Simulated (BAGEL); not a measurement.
# C2H3FO2 (SMILES O=CC(O)F) at PBE0/6-31G(d) (density fitting with qzvpp-jkfit, spherical functions)

What is the energy change on altering one bond length of C2H3FO2 at PBE0/6-31G* (density fitting with qzvpp-jkfit, spherical functions)? 

The calculation is run with BAGEL 1.2.2.

1 further run of the same task is left out (set aside as unsound or not needed).

### Step 1. Starting point

C2H3FO2: 8 atoms, total charge 0, spin state singlet. SMILES: `O=CC(O)F`. Geometry: relaxed at PBE0-D4/def2-TZVP. This is one conformer, not always the lowest.

Bond lengths: O1–C2 1.198 Å, C2–C3 1.527 Å, C3–O4 1.350 Å, C3–F5 1.392 Å, C2–H6 1.105 Å, C3–H7 1.095 Å, O4–H8 0.970 Å. Angles: O1–C2–C3 120.8°, C2–C3–O4 111.6°, C2–C3–F5 104.0°, O4–C3–F5 112.0°, O1–C2–H6 122.6°, C3–C2–H6 116.5°, C2–C3–H7 112.6°, O4–C3–H7 110.1°, F5–C3–H7 106.3°, C3–O4–H8 107.5°.

### Step 2. A single-point energy at PBE0/6-31G(d) (density fitting with qzvpp-jkfit, spherical functions)

Contents of calc.json:

```json
{ "bagel" : [

{
  "title" : "molecule",
  "basis" : "6-31gs.json",
  "df_basis" : "qzvpp-jkfit",
  "angstrom" : "true",
  "geometry" : [
    { "atom" : "O", "xyz" : [      -1.673800,       0.110900,       0.448400 ] },
    { "atom" : "C", "xyz" : [      -0.838400,       0.291600,      -0.390900 ] },
    { "atom" : "C", "xyz" : [       0.635600,       0.020900,      -0.098700 ] },
    { "atom" : "O", "xyz" : [       0.831500,      -0.325400,       1.191700 ] },
    { "atom" : "F", "xyz" : [       0.966700,      -1.012000,      -0.970700 ] },
    { "atom" : "H", "xyz" : [      -1.087100,       0.609700,      -1.419300 ] },
    { "atom" : "H", "xyz" : [       1.280000,       0.865200,      -0.364300 ] },
    { "atom" : "H", "xyz" : [      -0.022200,      -0.617900,       1.548000 ] }
  ]
},

{
  "title" : "ks",
  "xc_func" : "pbe0"
},

{
  "title" : "print",
  "file" : "orbitals.molden",
  "orbitals" : "true"
}

]}
```

The basis set 6-31G* is read from a file made from the Basis Set Exchange's data (not shown).

On the command line:

```sh
$ BAGEL_NUM_THREADS=1 BAGEL calc.json > calc.out
```

Log:

```text
* using 1 threads per process

  ===============================================================
  ===============================================================

  *** Geometry ***

  { "atom" : "O", "xyz" : [     -3.163024,      0.209571,      0.847353 ] },
  { "atom" : "C", "xyz" : [     -1.584346,      0.551044,     -0.738694 ] },
  { "atom" : "C", "xyz" : [      1.201110,      0.039495,     -0.186516 ] },
  { "atom" : "O", "xyz" : [      1.571307,     -0.614917,      2.251987 ] },
  { "atom" : "F", "xyz" : [      1.826798,     -1.912403,     -1.834357 ] },
  { "atom" : "H", "xyz" : [     -2.054321,      1.152166,     -2.682088 ] },
  { "atom" : "H", "xyz" : [      2.418849,      1.634991,     -0.688427 ] },
  { "atom" : "H", "xyz" : [     -0.041952,     -1.167662,      2.925296 ] },

  Number of auxiliary basis functions:      435

  Since a DF basis is specified, we compute 2- and 3-index integrals:
    o Being stored without compression. Storage requirement is 0.020 GB

  Number of basis functions:       76
  Number of electrons      :       40

    * METHOD: MOLECULE                             0.23

  *** Kohn-Sham DFT ***

    * Removing 15497 points whose weight is below 1.00e-10
    * Grid points: 103751

  === Nuclear Repulsion ===
   179.5900692650

       - DIIS with orbital gradients will be used.

  === KS iteration (pbe0 / 6-31gs.json) ===
      0       -299.75305147          0.14341429           0.25
      1       -265.91563042          0.19999449           0.24
      2       -259.48698073          0.21370778           0.24
      3       -319.73554446          0.10834751           0.25
      4       -319.29723987          0.13182335           0.27
      5       -327.84228629          0.01530667           0.28
      6       -327.89004687          0.01009001           0.24
      7       -327.92016701          0.00441944           0.24
      8       -327.92565107          0.00249207           0.24
      9       -327.92792043          0.00058737           0.26
     10       -327.92804536          0.00005091           0.28
     11       -327.92804581          0.00003628           0.30
     12       -327.92804620          0.00001619           0.27
     13       -327.92804625          0.00001109           0.27
     14       -327.92804629          0.00000210           0.32
     15       -327.92804629          0.00000080           0.26
     16       -327.92804629          0.00000019           0.43
     17       -327.92804629          0.00000004           0.37
     18       -327.92804629          0.00000002           0.28
     19       -327.92804629          0.00000001           0.26
     20       -327.92804629          0.00000001           0.24
    * SCF iteration converged.

    * Permanent dipole moment:
           (    0.145569,    -0.514335,     0.367657) a.u.

    * METHOD: KS                                   6.24

    * METHOD: PRINT                                0.01

  ===============================================================
```

It took 6.9 s on 1 thread of Intel Xeon 6975P-C (Granite Rapids), shared host; peak memory 0.38 GiB.

### Step 3. The distorted shape

Contents of calc.json:

```json
{ "bagel": [

{
  "title": "molecule",
  "basis": "6-31gs.json",
  "df_basis": "qzvpp-jkfit",
  "angstrom": true,
  "geometry": [
    { "atom": "O", "xyz": [   -2.410794,    0.246249,    0.302301 ] },
    { "atom": "C", "xyz": [   -1.575394,    0.426949,   -0.536999 ] },
    { "atom": "C", "xyz": [    0.635600,    0.020900,   -0.098700 ] },
    { "atom": "O", "xyz": [    0.831500,   -0.325400,    1.191700 ] },
    { "atom": "F", "xyz": [    0.966700,   -1.012000,   -0.970700 ] },
    { "atom": "H", "xyz": [   -1.824094,    0.745049,   -1.565399 ] },
    { "atom": "H", "xyz": [    1.280000,    0.865200,   -0.364300 ] },
    { "atom": "H", "xyz": [   -0.022200,   -0.617900,    1.548000 ] }
  ]
},
{
  "title": "ks",
  "xc_func": "pbe0"
},
{
  "title": "print",
  "file": "orbitals.molden",
  "orbitals": true
}

]}
```

The basis set 6-31G* is read from a file made from the Basis Set Exchange's data (not shown).

On the command line:

```sh
$ BAGEL_NUM_THREADS=1 BAGEL calc.json > calc.out
```

Log:

```text
* using 1 threads per process

  ===============================================================
  ===============================================================

  *** Geometry ***

  { "atom" : "O", "xyz" : [     -4.555740,      0.465343,      0.571266 ] },
  { "atom" : "C", "xyz" : [     -2.977063,      0.806817,     -1.014781 ] },
  { "atom" : "C", "xyz" : [      1.201110,      0.039495,     -0.186516 ] },
  { "atom" : "O", "xyz" : [      1.571307,     -0.614917,      2.251987 ] },
  { "atom" : "F", "xyz" : [      1.826798,     -1.912403,     -1.834357 ] },
  { "atom" : "H", "xyz" : [     -3.447038,      1.407939,     -2.958175 ] },
  { "atom" : "H", "xyz" : [      2.418849,      1.634991,     -0.688427 ] },
  { "atom" : "H", "xyz" : [     -0.041952,     -1.167662,      2.925296 ] },

  Number of auxiliary basis functions:      435

  Since a DF basis is specified, we compute 2- and 3-index integrals:
    o Being stored without compression. Storage requirement is 0.020 GB

  Number of basis functions:       76
  Number of electrons      :       40

    * METHOD: MOLECULE                             0.19

  *** Kohn-Sham DFT ***

    * Removing 13930 points whose weight is below 1.00e-10
    * Grid points: 105318

  === Nuclear Repulsion ===
   160.7959898542

       - DIIS with orbital gradients will be used.

  === KS iteration (pbe0 / 6-31gs.json) ===
      0       -294.07458744          0.14129072           0.35
      1       -227.20954208          0.16908050           0.33
      2       -209.46069640          0.18865257           0.33
      3       -319.50622358          0.10272857           0.32
      4       -317.76231805          0.11958390           0.33
      5       -327.41425229          0.03312124           0.32
      6       -327.71670882          0.01537881           0.32
      7       -327.81243018          0.00674628           0.33
      8       -327.78336648          0.01028455           0.32
      9       -327.83931431          0.00068486           0.34
     10       -327.83948730          0.00039758           0.33
     11       -327.83954794          0.00009632           0.32
     12       -327.83955020          0.00007409           0.32
     13       -327.83955208          0.00001512           0.33
     14       -327.83955215          0.00000991           0.33
     15       -327.83955219          0.00000229           0.33
     16       -327.83955219          0.00000068           0.33
     17       -327.83955219          0.00000041           0.33
     18       -327.83955219          0.00000010           0.33
     19       -327.83955219          0.00000012           0.31
     20       -327.83955219          0.00000002           0.32
     21       -327.83955219          0.00000001           0.33
     22       -327.83955219          0.00000001           0.33
    * SCF iteration converged.

    * Permanent dipole moment:
           (    0.231490,    -0.444651,     0.274659) a.u.

    * METHOD: KS                                   8.12

    * METHOD: PRINT                                0.01

  ===============================================================
```

Wall time 8.7 s (1 thread of Intel Xeon 6975P-C (Granite Rapids), shared host); peak memory 0.39 GiB.

### Step 4. What came out

Level: PBE0/6-31G* (density fitting with qzvpp-jkfit, spherical functions).

| quantity | value |
| --- | --- |
| first shape: total energy | -327.92805 Eh |
| first shape: dipole moment | 1.65 D |
| first shape: HOMO energy | -8.17 eV |
| first shape: LUMO energy | -1.44 eV |
| first shape: HOMO–LUMO gap | 6.74 eV |
| distorted shape: total energy | -327.83955 Eh |
| distorted shape: dipole moment | 1.45 D |
| distorted shape: HOMO energy | -6.56 eV |
| distorted shape: LUMO energy | -1.07 eV |
| distorted shape: HOMO–LUMO gap | 5.50 eV |
| energy change with the C2–C3 bond stretched from 1.527 to 2.290 Å | 2.408 eV |

In words: With the C2–C3 bond stretched from 1.527 to 2.290 Å the energy rises by 2.41 eV (56 kcal/mol). The first shape isn't relaxed at this level, so the change isn't measured from a minimum.
